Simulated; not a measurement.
# Nudged elastic band run: BH8NSi

The input (input.yaml):

```yaml
crystal:
  periodic: [false, false, false]
  atoms:
    - { symbol: B, position_ang: [0.226597, -0.674054, -0.004305] }
    - { symbol: "N", position_ang: [-0.114264, -0.531811, 1.338001] }
    - { symbol: H, position_ang: [-1.067151, -0.534375, 1.671736] }
    - { symbol: H, position_ang: [0.567752, -0.427644, 2.075325] }
    - { symbol: H, position_ang: [1.386693, -0.666012, -0.309225] }
    - { symbol: H, position_ang: [-0.649701, -0.798778, -0.81335] }
    - { symbol: Si, position_ang: [-0.360333, 2.913455, 1.332555] }
    - { symbol: H, position_ang: [-1.709861, 2.323272, 1.120861] }
    - { symbol: H, position_ang: [-0.495441, 4.391265, 1.464859] }
    - { symbol: H, position_ang: [0.52611, 2.602001, 0.180627] }
    - { symbol: H, position_ang: [0.230702, 2.375681, 2.589816] }
basis:
  gaussian: { orbitals: "6-31G*" }
hamiltonian:
  xc: pbe0
  dispersion: d4
neb:
  order_check: false
  images: 7
  f_tol: 0.03
  max_iterations: 60
  final_atoms:
    - { symbol: B, position_ang: [0.22400297, 0.48499644, 0.4279521] }
    - { symbol: "N", position_ang: [-0.03907167, -0.14250896, 1.91849796] }
    - { symbol: H, position_ang: [-1.03048527, -0.1453789, 2.15513502] }
    - { symbol: H, position_ang: [0.29296317, -1.10455488, 1.97110346] }
    - { symbol: H, position_ang: [1.42260448, 0.41927451, 0.25991863] }
    - { symbol: H, position_ang: [-0.3886614, -0.2297467, -0.33549179] }
    - { symbol: Si, position_ang: [-0.44509119, 2.3962519, 0.39941182] }
    - { symbol: H, position_ang: [-1.9167302, 2.54004188, 0.68957707] }
    - { symbol: H, position_ang: [0.19949818, 3.28433841, 1.43309895] }
    - { symbol: H, position_ang: [-0.22306072, 3.07959218, -0.91206486] }
    - { symbol: H, position_ang: [0.44513466, 0.39069412, 2.63976164] }
  initial_path:
    images:
      - { positions_ang: [[0.226597, -0.674054, -0.004305], [-0.114264, -0.531811, 1.338001], [-1.067151, -0.534375, 1.671736], [0.567752, -0.427644, 2.075325], [1.386693, -0.666012, -0.309225], [-0.649701, -0.798778, -0.81335], [-0.360333, 2.913455, 1.332555], [-1.709861, 2.323272, 1.120861], [-0.495441, 4.391265, 1.464859], [0.52611, 2.602001, 0.180627], [0.230702, 2.375681, 2.589816]] }
      - { positions_ang: [[0.19502688, -0.51670617, 0.01387727], [-0.10296338, -0.38615079, 1.49311288], [-1.04680319, -0.45333929, 1.85937307], [0.6140994, -0.22944133, 2.1937556], [1.33493107, -0.51321793, -0.34003782], [-0.70550778, -0.62265802, -0.76361941], [-0.338776, 2.70987744, 1.15936615], [-1.68347861, 2.36702402, 0.88801833], [-0.41908644, 3.85311742, 1.62131931], [0.57675697, 2.68986488, 0.13808388], [0.11690408, 2.07462977, 2.38365075]] }
      - { positions_ang: [[0.16345675, -0.35935833, 0.03205955], [-0.09166276, -0.24049057, 1.64822475], [-1.02645539, -0.37230359, 2.04701014], [0.66044681, -0.03123867, 2.3121862], [1.28316913, -0.36042386, -0.37085065], [-0.76131455, -0.44653804, -0.71388882], [-0.317219, 2.50629989, 0.9861773], [-1.65709622, 2.41077603, 0.65517565], [-0.34273187, 3.31496983, 1.77777962], [0.62740395, 2.77772877, 0.09554075], [0.00310615, 1.77357854, 2.1774855]] }
      - { positions_ang: [[0.13188663, -0.2020105, 0.05024182], [-0.08036214, -0.09483036, 1.80333663], [-1.00610758, -0.29126788, 2.23464721], [0.70679421, 0.166964, 2.4306168], [1.2314072, -0.20762979, -0.40166347], [-0.81712133, -0.27041806, -0.66415823], [-0.29566201, 2.30272233, 0.81298845], [-1.63071383, 2.45452805, 0.42233298], [-0.26637731, 2.77682225, 1.93423993], [0.67805092, 2.86559265, 0.05299763], [-0.11069177, 1.47252731, 1.97132025]] }
      - { positions_ang: [[0.10031651, -0.04466266, 0.0684241], [-0.06906152, 0.05082986, 1.95844851], [-0.98575977, -0.21023218, 2.42228428], [0.75314162, 0.36516666, 2.54904741], [1.17964526, -0.05483572, -0.4324763], [-0.87292811, -0.09429808, -0.61442764], [-0.27410501, 2.09914477, 0.6397996], [-1.60433144, 2.49828006, 0.1894903], [-0.19002275, 2.23867467, 2.09070024], [0.72869789, 2.95345654, 0.0104545], [-0.22448969, 1.17147608, 1.765155]] }
      - { positions_ang: [[0.13123813, 0.08775211, 0.1583061], [-0.06156406, 0.00249515, 1.94846087], [-0.99694115, -0.19401886, 2.35549696], [0.63809701, -0.00226372, 2.40456142], [1.24038507, 0.06369184, -0.25937757], [-0.75186143, -0.12816023, -0.54469368], [-0.31685155, 2.17342156, 0.57970266], [-1.68243113, 2.50872052, 0.314512], [-0.09264252, 2.5000906, 1.92629992], [0.49075824, 2.98499045, -0.22017534], [-0.05708361, 0.97628059, 1.98380666]] }
      - { positions_ang: [[0.16215974, 0.22016689, 0.2481881], [-0.0540666, -0.04583955, 1.93847323], [-1.00812252, -0.17780554, 2.28870965], [0.52305239, -0.36969411, 2.26007543], [1.30112487, 0.18221939, -0.08627883], [-0.63079475, -0.16202239, -0.47495972], [-0.3595981, 2.24769834, 0.51960571], [-1.76053082, 2.51916097, 0.43953369], [0.00473772, 2.76150654, 1.7618996], [0.25281859, 3.01652436, -0.45080518], [0.11032248, 0.7810851, 2.20245832]] }
      - { positions_ang: [[0.19308136, 0.35258166, 0.3380701], [-0.04656914, -0.09417426, 1.92848559], [-1.01930389, -0.16159222, 2.22192233], [0.40800778, -0.73712449, 2.11558945], [1.36186468, 0.30074695, 0.0868199], [-0.50972808, -0.19588455, -0.40522576], [-0.40234464, 2.32197512, 0.45950877], [-1.83863051, 2.52960143, 0.56455538], [0.10211795, 3.02292247, 1.59749927], [0.01487893, 3.04805827, -0.68143502], [0.27772857, 0.58588961, 2.42110998]] }
      - { positions_ang: [[0.22400297, 0.48499644, 0.4279521], [-0.03907167, -0.14250896, 1.91849796], [-1.03048527, -0.1453789, 2.15513502], [0.29296317, -1.10455488, 1.97110346], [1.42260448, 0.41927451, 0.25991863], [-0.3886614, -0.2297467, -0.33549179], [-0.44509119, 2.3962519, 0.39941182], [-1.9167302, 2.54004188, 0.68957707], [0.19949818, 3.28433841, 1.43309895], [-0.22306072, 3.07959218, -0.91206486], [0.44513466, 0.39069412, 2.63976164]] }
```

Run as:

```bash
$ dft run input.yaml --threads 1 --pin off --max-ram 2048MiB --backend cpu --events-out ev --progress --plain --runs-dir out
```

Output, in part (warnings, iteration lines, the closing report on the highest movable image, with atoms numbered from 0):

```
NEB end point (image 0): max|allowed force component| = 2.896e-2 eV/Å (the criterion of neb.relax_end_points is 1.000e-2)
NEB end point (image 8): max|allowed force component| = 1.311e-2 eV/Å (the criterion of neb.relax_end_points is 1.000e-2)
NEB iter   1: max|band force component| = 2.679e1 eV/Å  barrier→ = 7.7842 eV  barrier← = 7.7022 eV  Δτ_max = 0.1985 Å  (208 SCF iters)
NEB iter   2: max|band force component| = 4.715e0 eV/Å  barrier→ = 4.7052 eV  barrier← = 4.6232 eV  Δτ_max = 0.2000 Å  (191 SCF iters)
NEB iter   3: max|band force component| = 2.887e0 eV/Å  barrier→ = 2.7299 eV  barrier← = 2.6479 eV  Δτ_max = 0.2000 Å  (182 SCF iters)
NEB iter   4: max|band force component| = 2.003e0 eV/Å  barrier→ = 1.5474 eV  barrier← = 1.4654 eV  Δτ_max = 0.2000 Å  (174 SCF iters)
NEB iter   5: max|band force component| = 1.451e0 eV/Å  barrier→ = 1.6827 eV  barrier← = 1.6008 eV  Δτ_max = 0.2000 Å  (171 SCF iters)
NEB iter   6: max|band force component| = 1.921e0 eV/Å  barrier→ = 2.2672 eV  barrier← = 2.1853 eV  Δτ_max = 0.0996 Å  (170 SCF iters)
NEB iter   7: max|band force component| = 1.410e0 eV/Å  barrier→ = 2.4118 eV  barrier← = 2.3298 eV  Δτ_max = 0.1019 Å  (166 SCF iters)
NEB iter   8: max|band force component| = 1.393e0 eV/Å  barrier→ = 2.6621 eV  barrier← = 2.5802 eV  Δτ_max = 0.0499 Å  (165 SCF iters)
NEB iter   9: max|band force component| = 1.108e0 eV/Å  barrier→ = 2.6703 eV  barrier← = 2.5884 eV  Δτ_max = 0.0988 Å  (165 SCF iters)
NEB iter  10: max|band force component| = 1.600e0 eV/Å  barrier→ = 2.6389 eV  barrier← = 2.5569 eV  Δτ_max = 0.0497 Å  (163 SCF iters)
NEB iter  11: max|band force component| = 2.017e0 eV/Å  barrier→ = 2.4607 eV  barrier← = 2.3787 eV  Δτ_max = 0.1001 Å  (163 SCF iters)
NEB iter  12: max|band force component| = 2.134e0 eV/Å  barrier→ = 2.1325 eV  barrier← = 2.0505 eV  Δτ_max = 0.1992 Å  (159 SCF iters)
NEB iter  13: max|band force component| = 1.922e0 eV/Å  barrier→ = 1.3134 eV  barrier← = 1.2314 eV  Δτ_max = 0.1045 Å  (161 SCF iters)
NEB iter  14: max|band force component| = 1.573e0 eV/Å  barrier→ = 1.3956 eV  barrier← = 1.3136 eV  Δτ_max = 0.1006 Å  (165 SCF iters)
NEB iter  15: max|band force component| = 1.570e0 eV/Å  barrier→ = 1.5961 eV  barrier← = 1.5141 eV  CI = image 5  Δτ_max = 0.1953 Å  (160 SCF iters)
NEB iter  16: max|band force component| = 1.231e0 eV/Å  barrier→ = 1.9272 eV  barrier← = 1.8453 eV  CI = image 5  Δτ_max = 0.0992 Å  (163 SCF iters)
NEB iter  17: max|band force component| = 9.253e-1 eV/Å  barrier→ = 2.2046 eV  barrier← = 2.1227 eV  CI = image 5  Δτ_max = 0.2000 Å  (159 SCF iters)
NEB iter  18: max|band force component| = 6.451e-1 eV/Å  barrier→ = 2.2622 eV  barrier← = 2.1803 eV  CI = image 5  Δτ_max = 0.1989 Å  (162 SCF iters)
NEB iter  19: max|band force component| = 7.752e-1 eV/Å  barrier→ = 2.1183 eV  barrier← = 2.0363 eV  CI = image 5  Δτ_max = 0.0998 Å  (162 SCF iters)
NEB iter  20: max|band force component| = 6.357e-1 eV/Å  barrier→ = 2.0713 eV  barrier← = 1.9893 eV  CI = image 5  Δτ_max = 0.0999 Å  (159 SCF iters)
NEB iter  21: max|band force component| = 4.816e-1 eV/Å  barrier→ = 2.0327 eV  barrier← = 1.9507 eV  CI = image 5  Δτ_max = 0.1998 Å  (159 SCF iters)
NEB iter  22: max|band force component| = 4.290e-1 eV/Å  barrier→ = 2.0300 eV  barrier← = 1.9480 eV  CI = image 5  Δτ_max = 0.1985 Å  (169 SCF iters)
NEB iter  23: max|band force component| = 3.280e-1 eV/Å  barrier→ = 2.0085 eV  barrier← = 1.9265 eV  CI = image 5  Δτ_max = 0.1988 Å  (163 SCF iters)
NEB iter  24: max|band force component| = 3.644e-1 eV/Å  barrier→ = 2.0062 eV  barrier← = 1.9242 eV  CI = image 5  Δτ_max = 0.0998 Å  (159 SCF iters)
NEB iter  25: max|band force component| = 3.711e-1 eV/Å  barrier→ = 2.0000 eV  barrier← = 1.9180 eV  CI = image 5  Δτ_max = 0.0499 Å  (158 SCF iters)
NEB iter  26: max|band force component| = 3.842e-1 eV/Å  barrier→ = 1.9964 eV  barrier← = 1.9144 eV  CI = image 5  Δτ_max = 0.0499 Å  (155 SCF iters)
NEB iter  27: max|band force component| = 5.722e-1 eV/Å  barrier→ = 1.9923 eV  barrier← = 1.9104 eV  CI = image 5  Δτ_max = 0.0997 Å  (157 SCF iters)
NEB iter  28: max|band force component| = 9.100e-1 eV/Å  barrier→ = 1.9829 eV  barrier← = 1.9010 eV  CI = image 5  Δτ_max = 0.1995 Å  (155 SCF iters)
NEB iter  29: max|band force component| = 1.105e0 eV/Å  barrier→ = 1.9610 eV  barrier← = 1.8791 eV  CI = image 5  Δτ_max = 0.1995 Å  (166 SCF iters)
NEB iter  30: max|band force component| = 1.036e0 eV/Å  barrier→ = 1.9434 eV  barrier← = 1.8614 eV  CI = image 5  Δτ_max = 0.2000 Å  (158 SCF iters)
NEB iter  31: max|band force component| = 9.145e-1 eV/Å  barrier→ = 1.9368 eV  barrier← = 1.8548 eV  CI = image 5  Δτ_max = 0.2000 Å  (161 SCF iters)
NEB iter  32: max|band force component| = 7.757e-1 eV/Å  barrier→ = 1.9352 eV  barrier← = 1.8532 eV  CI = image 5  Δτ_max = 0.1952 Å  (165 SCF iters)
NEB iter  33: max|band force component| = 7.153e-1 eV/Å  barrier→ = 1.9337 eV  barrier← = 1.8517 eV  CI = image 5  Δτ_max = 0.1959 Å  (160 SCF iters)
NEB iter  34: max|band force component| = 6.102e-1 eV/Å  barrier→ = 1.9334 eV  barrier← = 1.8514 eV  CI = image 5  Δτ_max = 0.1083 Å  (155 SCF iters)
NEB iter  35: max|band force component| = 4.871e-1 eV/Å  barrier→ = 1.9333 eV  barrier← = 1.8513 eV  CI = image 5  Δτ_max = 0.1110 Å  (149 SCF iters)
NEB iter  36: max|band force component| = 1.300e-1 eV/Å  barrier→ = 1.9332 eV  barrier← = 1.8513 eV  CI = image 5  Δτ_max = 0.1143 Å  (149 SCF iters)
NEB iter  37: max|band force component| = 7.811e-2 eV/Å  barrier→ = 1.9332 eV  barrier← = 1.8513 eV  CI = image 5  Δτ_max = 0.1994 Å  (147 SCF iters)
NEB iter  38: max|band force component| = 3.412e-1 eV/Å  barrier→ = 1.9332 eV  barrier← = 1.8512 eV  CI = image 5  Δτ_max = 0.1001 Å  (154 SCF iters)
NEB iter  39: max|band force component| = 2.306e-1 eV/Å  barrier→ = 1.9332 eV  barrier← = 1.8512 eV  CI = image 5  Δτ_max = 0.1004 Å  (151 SCF iters)
NEB iter  40: max|band force component| = 3.030e-1 eV/Å  barrier→ = 1.9332 eV  barrier← = 1.8512 eV  CI = image 5  Δτ_max = 0.0500 Å  (147 SCF iters)
NEB iter  41: max|band force component| = 1.949e-1 eV/Å  barrier→ = 1.9332 eV  barrier← = 1.8512 eV  CI = image 5  Δτ_max = 0.0500 Å  (147 SCF iters)
NEB iter  42: max|band force component| = 1.170e-1 eV/Å  barrier→ = 1.9332 eV  barrier← = 1.8512 eV  CI = image 5  Δτ_max = 0.0500 Å  (143 SCF iters)
NEB iter  43: max|band force component| = 9.696e-2 eV/Å  barrier→ = 1.9332 eV  barrier← = 1.8512 eV  CI = image 5  Δτ_max = 0.0500 Å  (141 SCF iters)
NEB iter  44: max|band force component| = 4.788e-2 eV/Å  barrier→ = 1.9332 eV  barrier← = 1.8512 eV  CI = image 5  Δτ_max = 0.0998 Å  (142 SCF iters)
NEB iter  45: max|band force component| = 4.402e-2 eV/Å  barrier→ = 1.9332 eV  barrier← = 1.8512 eV  CI = image 5  Δτ_max = 0.0998 Å  (140 SCF iters)
NEB iter  46: max|band force component| = 5.097e-2 eV/Å  barrier→ = 1.9332 eV  barrier← = 1.8512 eV  CI = image 5  Δτ_max = 0.0499 Å  (138 SCF iters)
NEB iter  47: max|band force component| = 3.466e-2 eV/Å  barrier→ = 1.9332 eV  barrier← = 1.8512 eV  CI = image 5  Δτ_max = 0.0279 Å  (141 SCF iters)
NEB iter  48: max|band force component| = 2.193e-2 eV/Å  barrier→ = 1.9332 eV  barrier← = 1.8512 eV  CI = image 5  Δτ_max = 0.0000 Å  (299 SCF iters)
Total energy: -10165.78881751 eV, -373.5858484243 hartree
Atom 0 at    -0.269779     0.231521     0.577012 Å, force     0.000314     0.000264    -0.000129 eV/Å
Atom 1 at     0.306103    -0.299357     1.935757 Å, force    -0.000038    -0.000014     0.000311 eV/Å
Atom 2 at    -0.332275    -0.754199     2.571544 Å, force    -0.000023    -0.000053     0.000048 eV/Å
Atom 3 at     1.229924    -0.705730     1.928453 Å, force     0.000055     0.000035    -0.000134 eV/Å
Atom 4 at     0.466250     0.101235    -0.365750 Å, force    -0.000074    -0.000046     0.000118 eV/Å
Atom 5 at    -1.447694     0.041696     0.422220 Å, force    -0.000156     0.000038    -0.000029 eV/Å
Atom 6 at    -0.334570     2.449321     0.586802 Å, force    -0.000121    -0.000180     0.000098 eV/Å
Atom 7 at    -0.902861     2.546166    -0.785294 Å, force     0.000031     0.000039     0.000007 eV/Å
Atom 8 at    -1.269613     3.132570     1.531481 Å, force     0.000006     0.000069    -0.000056 eV/Å
Atom 9 at     0.956529     3.201542     0.614361 Å, force    -0.000018    -0.000011     0.000015 eV/Å
Atom 10 at     0.139088     1.028236     1.630312 Å, force     0.000026    -0.000140    -0.000248 eV/Å
Dipole moment:     0.164720    -0.264731     0.380131 e Å
```

The forces met the threshold. Neighbouring images differ by up to 1.8 eV, so the band resolves the path poorly. A vibrational analysis at the climbing image gives one clearly imaginary mode, 1440i cm⁻¹: a first-order saddle point. The orbitals stay closed-shell, which can raise the energy where a bond breaks towards radicals; this wasn't checked here.

Final band (atoms are numbered from 1 in the order of the input):

```tsv
image	path coordinate (Å)	energy (kJ/mol)	Si7–H11 (Å)	B1–Si7 (Å)	N2–H11 (Å)
0	0.00	0.0	1.49	3.87	3.18
1	1.50	0.2	1.49	3.92	3.15
2	2.99	1.9	1.49	3.74	3.38
3	4.49	4.9	1.49	3.71	3.31
4	5.98	15.0	1.48	3.27	2.57
5	7.47	186.5	1.83	2.22	1.37
6	10.77	15.9	3.82	2.02	1.02
7	14.07	8.7	3.12	2.03	1.02
8	17.36	7.9	3.14	2.03	1.02
```

Run time: 12 min on 1 thread of Arm Neoverse V2, with other jobs on the host, peak memory 0.13 GiB.
